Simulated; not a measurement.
Spin states of NaCl, started from a rough parent molecule geometry. Each multiplicity (1, 3) was relaxed separately from this start (or a copy with other small noise):

```xyz
2

Na    -0.6843    -0.6261    -0.6670
Cl     0.6843     0.6261     0.6670
```

Charge 0. Energies are electronic, without zero-point terms. Runs at multiplicity 5 are not shown (unconverged, doubtful or too high), so this orders the listed states alone. The multiplicity alone is fixed; the spatial state is the one that the search reached.

Results with r2SCANh/def2-TZVP (unrestricted):

```json
[
 {"state": "singlet", "ΔE (kcal/mol)": "0.0", "<S²>": "0.00", "point group": "C∞v", "bonding": "same bonds", "Hessian": "minimum"},
 {"state": "triplet", "ΔE (kcal/mol)": "95.6", "<S²>": "2.01", "point group": "C∞v", "bonding": "separated Na + Cl (closest contact Na···Cl 4.4 Å), [Cl].[Na]", "Hessian": "shallow minimum of a very loose contact (lowest mode 27 cm⁻¹)"}
]
```

- singlet: Bonds (Å): Na1–Cl2 2.362.
- triplet: Shortest distance (Å): Na1···Cl2 4.40.

triplet: Which piece holds the spin is not read from the run.
triplet: Distances between the pieces and their soft modes are only loosely converged.
